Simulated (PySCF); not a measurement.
# C4H8F2: runs on many settings

Aim: see how C4H8F2 (`CCCC(F)F`) answers to the choice of functional, basis, grid and SCF options, and what happens with inputs that are wrong on purpose.

The runs use PySCF 2.14.0, with density-fitted response routines of our own; the level of theory stands in each step. All values are computed, except where a source is named. Atoms count from 0, in the outputs and in this text.

## (1) The molecule as given

14 atoms, charge 0, multiplicity 1; geometry from: GFN2-xTB.

Bonds of the start (Å): C0–C1 1.52, C1–C2 1.53, C2–C3 1.52, C3–F4 1.36, C3–F5 1.36, C0–H6 1.09, C0–H7 1.09, C0–H8 1.09, C1–H9 1.09, C1–H10 1.09, C2–H11 1.09, C2–H12 1.09, C3–H13 1.10.

## (2) Spin-spin couplings: CAM-B3LYP/pcSseg-0

Job settings and geometry (Å):

```
{"job": {"kind": "j", "xc": "CAM-B3LYP", "basis": "pcSseg-0", "scf": {"guess": "random", "max_cycle": 98}}, "charge": 0, "multiplicity": 1}
C      1.858436     0.398588    -0.344167
C      0.448958     0.645240     0.177410
C     -0.390574    -0.629612     0.126896
C     -1.796700    -0.391940     0.646856
F     -2.464586     0.491378    -0.136945
F     -2.522850    -1.538691     0.618380
H      2.441127     1.315028    -0.309313
H      2.363230    -0.352693     0.258619
H      1.829015     0.050226    -1.373522
H     -0.036009     1.415185    -0.425236
H      0.497941     1.006054     1.207184
H      0.063743    -1.413782     0.734895
H     -0.465233    -0.989484    -0.901181
H     -1.827176    -0.005968     1.678045
```

Level: CAM-B3LYP/pcSseg-0 indirect spin-spin coupling, non-relativistic, gas phase.

On the command line:

```bash
$ OMP_NUM_THREADS=1 python probes_run.py task.json out
```

One launch serves the whole session: the jobs run in the order shown.

The log of the run:

```text
start from random orthonormal orbitals
final grid: 111016 points
cycle   1  E = -322.6027384065  dE = -1.431e+02  |g| = 9.958e+00  |ddm| = 2.461e+02
cycle   2  E = -261.9819982811  dE =  6.062e+01  |g| = 7.578e+00  |ddm| = 9.094e+01
cycle   3  E = -257.5831005702  dE =  4.399e+00  |g| = 1.085e+01  |ddm| = 9.472e+01
cycle   4  E = -290.4576757476  dE = -3.287e+01  |g| = 1.126e+01  |ddm| = 3.486e+01
cycle   5  E = -304.4448928470  dE = -1.399e+01  |g| = 1.010e+01  |ddm| = 1.366e+01
cycle   6  E = -305.4797642301  dE = -1.035e+00  |g| = 1.011e+01  |ddm| = 1.199e+00
cycle   7  E = -305.5804251527  dE = -1.007e-01  |g| = 1.011e+01  |ddm| = 2.553e-01
cycle   8  E = -305.6043236699  dE = -2.390e-02  |g| = 1.012e+01  |ddm| = 4.213e-01
cycle   9  E = -305.6828624358  dE = -7.854e-02  |g| = 1.014e+01  |ddm| = 9.010e-01
cycle  10  E = -309.4267583655  dE = -3.744e+00  |g| = 1.005e+01  |ddm| = 1.597e+01
cycle  11  E = -209.5796469964  dE =  9.985e+01  |g| = 9.172e+00  |ddm| = 1.028e+02
cycle  12  E = -304.9832787111  dE = -9.540e+01  |g| = 8.546e+00  |ddm| = 1.014e+02
cycle  13  E = -320.5113254479  dE = -1.553e+01  |g| = 7.477e+00  |ddm| = 4.045e+01
cycle  14  E = -329.8928326574  dE = -9.382e+00  |g| = 7.265e+00  |ddm| = 4.285e+01
cycle  15  E = -331.2496227758  dE = -1.357e+00  |g| = 7.103e+00  |ddm| = 6.810e+00
cycle  16  E = -335.0755384016  dE = -3.826e+00  |g| = 7.188e+00  |ddm| = 1.340e+01
cycle  17  E = -336.7052501318  dE = -1.630e+00  |g| = 6.935e+00  |ddm| = 7.023e+00
cycle  18  E = -339.5237963837  dE = -2.819e+00  |g| = 5.837e+00  |ddm| = 1.551e+01
cycle  19  E = -347.7979205495  dE = -8.274e+00  |g| = 4.513e+00  |ddm| = 1.148e+01
cycle  20  E = -279.3265308574  dE =  6.847e+01  |g| = 1.289e+01  |ddm| = 2.967e+01
cycle  21  E = -351.4868003179  dE = -7.216e+01  |g| = 4.239e+00  |ddm| = 2.805e+01
cycle  22  E = -355.8107103478  dE = -4.324e+00  |g| = 7.752e-01  |ddm| = 8.878e+00
cycle  23  E = -355.9184545806  dE = -1.077e-01  |g| = 5.992e-01  |ddm| = 1.304e+00
cycle  24  E = -355.9709507030  dE = -5.250e-02  |g| = 1.632e-01  |ddm| = 5.757e-01
cycle  25  E = -355.9779572799  dE = -7.007e-03  |g| = 7.441e-02  |ddm| = 2.592e-01
cycle  26  E = -355.9792891353  dE = -1.332e-03  |g| = 1.530e-02  |ddm| = 1.512e-01
cycle  27  E = -355.9793445461  dE = -5.541e-05  |g| = 3.744e-03  |ddm| = 2.541e-02
cycle  28  E = -355.9793464614  dE = -1.915e-06  |g| = 1.775e-03  |ddm| = 5.062e-03
cycle  29  E = -355.9793470079  dE = -5.465e-07  |g| = 1.848e-04  |ddm| = 2.046e-03
cycle  30  E = -355.9793470181  dE = -1.017e-08  |g| = 4.185e-05  |ddm| = 4.507e-04
cycle  31  E = -355.9793470185  dE = -4.630e-10  |g| = 1.592e-05  |ddm| = 7.288e-05
converged SCF energy = -355.9793470185

Indirect spin-spin couplings (Hz)
  i      j    bonds     total        FC       PSO       DSO        SD
  0 C    1 C    1     73.155    72.851     0.117     0.186         -
  0 C    2 C    2     -1.732    -1.590    -0.163     0.021         -
  0 C    3 C    3     11.707    11.711     0.030    -0.035         -
  0 C    4 F    4      0.203     0.194     0.214    -0.161    -0.046
  0 C    5 F    4      1.491     1.501     0.022    -0.203     0.172
  0 C    6 H    1    137.231   134.946     1.592     0.694         -
  0 C    7 H    1    134.892   132.566     1.601     0.724         -
  0 C    8 H    1    135.816   133.512     1.579     0.725         -
  0 C    9 H    2     -6.758    -6.783     0.184    -0.159         -
  0 C   10 H    2     -6.622    -6.638     0.186    -0.170         -
  0 C   11 H    3      2.834     2.785     0.015     0.034         -
  0 C   12 H    3      2.526     2.469     0.009     0.047         -
  0 C   13 H    4     -0.388    -0.314     0.120    -0.194         -
  1 C    2 C    1     69.653    69.551    -0.139     0.240         -
  1 C    3 C    2     -0.064    -0.045    -0.094     0.074         -
  1 C    4 F    3      3.435     3.524    -0.193     0.078     0.026
  1 C    5 F    3     15.218    15.733    -0.777    -0.273     0.535
  1 C    6 H    2     -5.340    -5.382     0.202    -0.160         -
  1 C    7 H    2     -6.602    -6.643     0.187    -0.146         -
  1 C    8 H    2     -6.454    -6.509     0.197    -0.142         -
  1 C    9 H    1    138.405   135.966     1.432     1.007         -
  1 C   10 H    1    133.616   131.058     1.565     0.993         -
  1 C   11 H    2     -6.489    -6.600     0.174    -0.064         -
  1 C   12 H    2     -6.159    -6.286     0.166    -0.038         -
  1 C   13 H    3      1.737     1.609     0.015     0.113         -
  2 C    3 C    1     92.481    93.359    -1.208     0.330         -
  2 C    4 F    2     49.465    49.725    -1.798     0.049     1.489
  2 C    5 F    2     45.818    48.131    -3.546     0.041     1.192
  2 C    6 H    3     10.944    11.156     0.164    -0.377         -
  2 C    7 H    3      2.722     2.639    -0.001     0.084         -
  2 C    8 H    3      2.890     2.806    -0.006     0.091         -
  2 C    9 H    2     -6.579    -6.703     0.123     0.001         -
  2 C   10 H    2     -5.863    -5.955     0.112    -0.020         -
  2 C   11 H    1    136.538   133.939     1.493     1.106         -
  2 C   12 H    1    140.073   137.515     1.420     1.138         -
  2 C   13 H    2      4.123     4.154     0.001    -0.032         -
  3 C    4 F    1   -371.747  -379.819    -7.675     1.230    14.517
  3 C    5 F    1   -376.584  -386.034    -6.609     1.211    14.848
  3 C    6 H    4      1.675     1.746     0.131    -0.201         -
  3 C    7 H    4     -0.274    -0.250     0.086    -0.110         -
  3 C    8 H    4     -0.416    -0.394     0.108    -0.130         -
  3 C    9 H    3      2.058     1.903    -0.034     0.189         -
  3 C   10 H    3      3.156     2.990    -0.097     0.263         -
  3 C   11 H    2     -5.197    -5.315    -0.082     0.201         -
  3 C   12 H    2    -10.442   -10.560    -0.058     0.176         -
  3 C   13 H    1    191.574   190.191    -0.173     1.556         -
  4 F    5 F    2    594.448   284.097   196.731    -0.234   113.854
  4 F    6 H    5     -0.185     0.058     0.424    -0.658    -0.009
  4 F    7 H    5      0.846     1.165     0.610    -0.883    -0.046
  4 F    9 H    4      2.161     1.548    -0.421     1.235    -0.202
  4 F   10 H    4      0.565    -0.287     1.373    -0.277    -0.244
  4 F   11 H    3     27.493    29.874    -0.304    -1.924    -0.153
  4 F   12 H    3     10.625    10.334     0.522     0.174    -0.405
  4 F   13 H    2     70.398    73.847     0.881    -0.514    -3.817
  5 F    6 H    5      2.169     2.386     0.650    -0.957     0.089
  5 F    9 H    4     -2.651    -1.480     0.150    -1.176    -0.145
  5 F   10 H    4     -1.641    -1.412     0.622    -0.969     0.118
  5 F   11 H    3      3.635     2.321     1.524     0.170    -0.379
  5 F   12 H    3      6.895     7.074     0.117     0.100    -0.395
  5 F   13 H    2     68.330    71.768     0.999    -0.577    -3.859
  6 H    7 H    2    -12.590   -11.190     1.093    -2.493         -
  6 H    8 H    2    -12.696   -11.299     1.089    -2.485         -
  6 H    9 H    3      2.230     2.495     0.071    -0.336         -
  6 H   10 H    3      2.068     2.375     0.084    -0.390         -
  6 H   11 H    4     -0.976    -0.163     0.606    -1.418         -
  6 H   12 H    4     -0.946    -0.159     0.592    -1.380         -
  6 H   13 H    5     -0.421    -0.062     0.392    -0.752         -
  7 H    8 H    2    -12.271   -10.939     1.065    -2.397         -
  7 H    9 H    3      7.869     9.486     1.092    -2.709         -
  7 H   10 H    3      2.468     2.767     0.089    -0.388         -
  7 H   11 H    4      0.541    -0.199    -0.630     1.370         -
  7 H   12 H    4     -0.390    -0.137     0.139    -0.392         -
  7 H   13 H    5     -0.196     0.008     0.268    -0.472         -
  8 H    9 H    3      2.429     2.693     0.083    -0.347         -
  8 H   10 H    3      7.740     9.382     1.097    -2.739         -
  8 H   11 H    4     -0.415    -0.154     0.139    -0.400         -
  8 H   12 H    4      0.600    -0.197    -0.662     1.459         -
  8 H   13 H    5     -0.459     0.089     0.525    -1.074         -
  9 H   10 H    2    -11.910   -11.079     0.904    -1.735         -
  9 H   11 H    3      7.544     9.021     1.100    -2.577         -
  9 H   12 H    3      2.816     2.814     0.025    -0.023         -
  9 H   13 H    4     -0.246    -0.122     0.133    -0.257         -
 10 H   11 H    3      2.390     2.479     0.074    -0.162         -
 10 H   12 H    3      7.188     8.664     1.097    -2.573         -
 10 H   13 H    4      0.875    -0.141    -0.664     1.679         -
 11 H   12 H    2    -12.271   -11.603     0.889    -1.557         -
 11 H   13 H    3      1.105     1.077     0.141    -0.112         -
 12 H   13 H    3      4.801     6.356     1.105    -2.660         -
```

Run time: 14 s. Hardware: 1 thread of Arm Neoverse V2, shared host.

Despite a poor start guess, the SCF converged in 31 cycles.

This basis has no tight s functions, so the Fermi-contact terms are rough.

Beyond four bonds or across contacts, the largest of 1 Hz or more: F5–H6 2.2 Hz.

Couplings of 1 Hz or more over one to four bonds, nine at most for each number, with means over like pairs (isotopes 13C, 19F, 1H):

```csv
pair,bonds,J (Hz),Fermi contact (Hz),dihedral (°)
C3–F4,1,-374.2,-382.9,–
C3–H13,1,191.6,190.2,–
C2–H11,1,138.3,135.7,–
C1–H9,1,136.0,133.5,–
C0–H6,1,136.0,133.7,–
C2–C3,1,92.5,93.4,–
C0–C1,1,73.2,72.9,–
C1–C2,1,69.7,69.6,–
F4–F5,2,594.4,284.1,–
F4–H13,2,69.4,72.8,–
C2–F4,2,47.6,48.9,–
H6–H7,2,-12.5,-11.1,–
H11–H12,2,-12.3,-11.6,–
H9–H10,2,-11.9,-11.1,–
C3–H11,2,-7.8,-7.9,–
C0–H9,2,-6.7,-6.7,–
C1–H11,2,-6.3,-6.4,–
F4–H11,3,17.2,18.5,–
C0–C3,3,11.7,11.7,180
C1–F4,3,9.3,9.6,–
H9–H11,3,7.4,8.8,-179
F4–H12,3,7.1,6.3,-58
C2–H6,3,5.5,5.5,–
H6–H9,3,4.1,4.9,–
H11–H13,3,3.0,3.7,–
C0–H11,3,2.7,2.6,60
F4–H10,4,-1.0,-0.9,–
```

Where two rows join the same classes of atoms, they are different kinds of pair (such as cis and trans), each a mean over its own pairs alone.

Means hide unlike values in this fixed geometry: C3–H11 from -10.4 to -5.2 Hz; F4–H11 from 6.9 to 27.5 Hz; C1–F4 from 3.4 to 15.2 Hz. They hold only if the pairs exchange fast.

The spin-dipole term was solved for some atoms only; pairs without it lack that part.

## (3) NMR shieldings: BP86/pcSseg-1

Same as in step 2 but for these lines:

```diff
@@ -1,2 +1,2 @@
-{"job": {"kind": "j", "xc": "CAM-B3LYP", "basis": "pcSseg-0", "scf": {"guess": "random", "max_cycle": 98}}, "charge": 0, "multiplicity": 1}
+{"job": {"kind": "nmr", "xc": "BP86", "basis": "pcSseg-1", "pop": true, "scf": {"aux": "def2-universal-jkfit"}}, "charge": 0, "multiplicity": 1}
 C      1.858436     0.398588    -0.344167
```

With the program's defaults for keys left out, this is: GIAO BP86/pcSseg-1 NMR shielding, non-relativistic, gas phase.

The log of the run:

```text
final grid: 111016 points
cycle   1  E = -356.7830997244  dE =  4.488e-01  |g| = 7.801e-01  |ddm| = 3.100e+00
cycle   2  E = -356.5760831844  dE =  2.070e-01  |g| = 1.349e+00  |ddm| = 1.387e+00
cycle   3  E = -356.8963134807  dE = -3.202e-01  |g| = 1.152e-01  |ddm| = 8.800e-01
cycle   4  E = -356.8987300988  dE = -2.417e-03  |g| = 4.757e-02  |ddm| = 1.095e-01
cycle   5  E = -356.8992068559  dE = -4.768e-04  |g| = 9.382e-03  |ddm| = 4.160e-02
cycle   6  E = -356.8992249734  dE = -1.812e-05  |g| = 3.465e-03  |ddm| = 1.093e-02
cycle   7  E = -356.8992272236  dE = -2.250e-06  |g| = 5.399e-04  |ddm| = 2.902e-03
cycle   8  E = -356.8992272883  dE = -6.471e-08  |g| = 2.537e-04  |ddm| = 5.715e-04
cycle   9  E = -356.8992272749  dE =  1.341e-08  |g| = 7.047e-05  |ddm| = 1.899e-04
cycle  10  E = -356.8992272757  dE = -7.880e-10  |g| = 2.328e-05  |ddm| = 7.525e-05
converged SCF energy = -356.8992272757

GIAO shielding tensors (ppm)
atom      isotropic    diamagn.    paramagn.     s11        s22        s33       span
  0 C      165.394     246.331     -80.938    155.056    157.816    183.309     28.252
  1 C      159.364     249.178     -89.814    151.695    161.019    165.377     13.682
  2 C      138.252     251.223    -112.972    116.087    135.633    163.036     46.949
  3 C       53.086     240.579    -187.493     30.659     59.736     68.864     38.205
  4 F      295.104     473.647    -178.542    204.201    315.453    365.658    161.457
  5 F      286.292     469.890    -183.598    183.349    316.975    358.552    175.204
  6 H       30.353      28.486       1.867     25.956     27.727     37.375     11.419
  7 H       30.799      29.788       1.011     26.885     28.941     36.570      9.685
  8 H       30.727      30.028       0.699     26.731     29.040     36.411      9.679
  9 H       30.131      31.871      -1.740     25.055     30.563     34.774      9.719
 10 H       30.422      31.781      -1.359     25.871     29.935     35.459      9.587
 11 H       30.065      31.777      -1.712     26.232     30.260     33.703      7.471
 12 H       29.923      31.840      -1.917     26.803     30.050     32.915      6.112
 13 H       25.378      28.353      -2.975     23.314     24.742     28.078      4.763
```

It took 18 s on 1 thread of Arm Neoverse V2, shared host.

Shifts follow as δ = σ(reference) − σ, with reference shieldings (ppm) from runs at the same level and on the same kind of geometry: 1H TMS 31.71, 13C TMS 182.3, 19F CFCl3 137.8. The references are single molecules in the gas phase, so shifts against H2O, NH3, PH3, H3PO4 or CFCl3 are not on the usual liquid scales and can be off by tens of ppm. Atoms listed in one row are averaged.

```csv
atoms,environment,σ (ppm),δ (ppm)
C3,sp3 CH bonded to 2 F,53.1,129.2
C2,sp3 CH2,138.3,44.1
C1,sp3 CH2,159.4,22.9
C0,methyl carbon,165.4,16.9
H13,hydrogen on an sp3 CH bonded to 2 F,25.38,6.33
"H11, H12",hydrogen on an sp3 CH2,29.99,1.71
"H9, H10",hydrogen on an sp3 CH2,30.28,1.43
"H6, H7, H8",hydrogen on a methyl carbon,30.63,1.08
"F4, F5",fluorine of a CF2 group,290.7,-152.9
```

Charges from the same density, by scheme (e):

```csv
atoms,Mulliken,IAO,Hirshfeld,ESP fit
C0,-0.23,-0.41,-0.10,-0.34
C1,-0.29,-0.25,-0.06,0.31
C2,-0.26,-0.29,-0.08,-0.24
C3,0.48,0.43,0.14,0.36
"F4, F5",-0.28,-0.29,-0.10,-0.22
```

Mayer bond orders: C0–C1 1.08, C1–C2 1.03, C2–C3 1.03, C3–F4 0.98, C3–F5 0.99.

The fields below are evaluated on a grid from the run's orbitals.

Frontier orbitals at BP86/pcSseg-1, with the share of their density that lies nearest to each atom:

```csv
orbital,energy (eV),lies on
HOMO,-7.67,"F4, F5 about 22 % each; C2, C3 about 14 % each; H13 14 %"
LUMO,0.71,"H7, H10, H11 about 15 % each; H6, H8, H9 about 8 % each; H12, H13 about 6 % each"
```

ELF in a plane through or near 6 of the atoms.

Ten even steps from '0' (0.00) to '9' (1.00):
```
0000000000000000000000000000
0000000000000000000000000000
0000000000000000000000000000
0000000000000000000000000000
0000000000001100000000000000
0000047610034420001110000000
0000299950156630001110000000
0000799992355640012210000000
0000799996826152233420000000
0000389931973786776132220000
0000146625776962793466641000
0000002454422516384745861000
0000001355300455521763851000
0000000122000355401688620000
0000000011000133200466310000
0000000000000010000121000000
0000000000000000000000000000
0000000000000000000000000000
0000000000000000000000000000
0000000000000000000000000000
```
The map spans 10.9 Å across and 7.7 Å up, centred on the molecule. Atoms in the plane (x, y in Å): C0 (-2.0, -0.1), C1 (-0.6, 0.5), C2 (0.5, -0.5), C3 (1.9, 0.1), F5 (2.9, -0.8), H6 (-2.7, 0.7).

On the surface of density 0.002 e/bohr³ the electrostatic potential runs from -0.92 V near F5 to 1.04 V near H13.

## (4) Nuclear shieldings: PBE0/pcSseg-1

Same as in step 3 but for these lines:

```diff
@@ -1,2 +1,2 @@
-{"job": {"kind": "nmr", "xc": "BP86", "basis": "pcSseg-1", "pop": true, "scf": {"aux": "def2-universal-jkfit"}}, "charge": 0, "multiplicity": 1}
+{"job": {"kind": "nmr", "xc": "PBE0", "basis": "pcSseg-1", "pop": false, "scf": {"conv": 1e-06}}, "charge": 0, "multiplicity": 1}
 C      1.858436     0.398588    -0.344167
```

Method: GIAO PBE0/pcSseg-1 NMR shielding, non-relativistic, gas phase.

The log of the run:

```text
final grid: 111016 points
cycle   1  E = -356.4326068884  dE =  5.598e-01  |g| = 6.994e-01  |ddm| = 3.032e+00
cycle   2  E = -356.3681866396  dE =  6.442e-02  |g| = 9.719e-01  |ddm| = 9.289e-01
cycle   3  E = -356.5192373932  dE = -1.511e-01  |g| = 5.869e-02  |ddm| = 5.400e-01
cycle   4  E = -356.5197857269  dE = -5.483e-04  |g| = 2.924e-02  |ddm| = 5.805e-02
cycle   5  E = -356.5199769429  dE = -1.912e-04  |g| = 4.197e-03  |ddm| = 2.505e-02
cycle   6  E = -356.5199806612  dE = -3.718e-06  |g| = 1.148e-03  |ddm| = 4.124e-03
cycle   7  E = -356.5199809317  dE = -2.705e-07  |g| = 2.004e-04  |ddm| = 9.273e-04
converged SCF energy = -356.5199809317

GIAO shielding tensors (ppm)
atom      isotropic    diamagn.    paramagn.     s11        s22        s33       span
  0 C      170.551     246.193     -75.642    160.587    163.566    187.500     26.913
  1 C      165.664     248.896     -83.232    158.159    167.568    171.265     13.106
  2 C      144.935     250.739    -105.804    123.520    142.650    168.635     45.115
  3 C       62.730     239.931    -177.201     42.253     68.534     77.402     35.149
  4 F      312.312     473.433    -161.121    220.125    335.901    380.911    160.786
  5 F      303.548     469.970    -166.422    199.690    336.337    374.618    174.928
  6 H       30.362      28.479       1.883     25.743     27.603     37.741     11.997
  7 H       30.801      29.623       1.179     26.638     28.866     36.898     10.260
  8 H       30.728      29.805       0.923     26.463     28.971     36.750     10.287
  9 H       30.157      31.698      -1.541     24.804     30.484     35.182     10.378
 10 H       30.484      31.693      -1.209     25.691     29.851     35.910     10.219
 11 H       30.119      31.564      -1.445     25.992     30.177     34.188      8.196
 12 H       29.899      31.524      -1.625     26.437     29.979     33.281      6.843
 13 H       25.663      28.178      -2.515     23.497     24.909     28.584      5.087
```

It took 10 s on 1 thread of Arm Neoverse V2, shared host; peak memory 0.82 GiB.

In short: δ C3 124.2, C2 42.0, C1 21.3, C0 16.4, H13 6.05, H11 1.71 ppm (means over like atoms).

[end of part 1 of 2]
